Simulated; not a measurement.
Computed with an electronic-structure code on PBE0-D4/def2-TZVP structures; ΔE is electronic, products minus reactants. CCSD(T)/CBS adds triple-zeta CCSD(T) − MP2 to the extrapolated MP2 energy (def2 sets, frozen cores). DFT in def2-TZVPP. HSE06 is defined as in plane-wave codes. One conformer a species, not always the lowest.

Consider the isomerisation: `C/C=C(\F)CF` → `F[C@@H]1CC[C@H]1F`.

| level | ΔE (kcal/mol) | difference from CCSD(T)/CBS |
| --- | --- | --- |
| revPBE-D4 | 0.4 | 0.2 |
| PBE0-D4 | -1.7 | -1.9 |
| r2SCAN0-D4 | -0.7 | -0.9 |
| BHLYP-D4 | 2.1 | 1.9 |
| ωB97X-V | -2.3 | -2.5 |
| PBE0 | -1.5 | -1.7 |
| HSE06 | -1.5 | -1.7 |
| CAM-B3LYP | 1.9 | 1.7 |
| LC-ωPBE | -4.8 | -5.0 |
| HF/def2-SVP | 3.1 | 2.9 |
| CCSD/def2-SVP | 0.5 | 0.3 |
| CCSD(T)/def2-SVP | 0.8 | 0.6 |
| CCSD(T)/def2-TZVPP | 0.0 | -0.2 |
| HF/def2-QZVPP | 3.4 | 3.2 |
| MP2/def2-QZVPP | -1.3 | -1.5 |
| HF/CBS(def2) | 3.4 | 3.2 |
| CCSD(T)/CBS | 0.2 | 0 |

(1) What do rigid-rotor, harmonic-oscillator terms from PBE0-D4/def2-TZVP frequencies (298.15 K, 1 bar) make of the CCSD(T)/CBS value? (An estimate is asked.)

Largest T1 diagnostic among the species: 0.011.

## Answers

(1) The program gave: ΔZPE = +1.4 kcal/mol, ΔH = +0.8 kcal/mol, ΔS = -33 J/(mol·K), ΔG = +3.2 kcal/mol.

From BLYP to BHLYP (50 % exact exchange), in def2-TZVPP and without D4, ΔE moves by −4.5 kcal/mol. In def2-TZVPP, CCSD(T) changes the Hartree–Fock value by −3.3 kcal/mol (the triples alone add +0.2 kcal/mol) and MP2 changes it by −4.8 kcal/mol.

CCSD(T)/CBS has its own doubt, a few kJ/mol and more with outer-core shells, so smaller differences from it don't rank the levels.

Wall times of runs on species here (12 atoms): revPBE-D4/def2-TZVPP single point (2 runs), 0.85 to 3.6 s each; BHLYP-D4/def2-TZVPP single point (2 runs), 1.1 to 5.5 s each; PBE0-D4/def2-TZVP relaxation (2 runs), 7.5 to 33 s each; CCSD(T)/def2-TZVPP single point (2 runs), 78 s to 8.4 min each. They ran on 4 threads of AMD EPYC 9R45 (where recorded). Some hosts were shared with other jobs. The program was a development build.
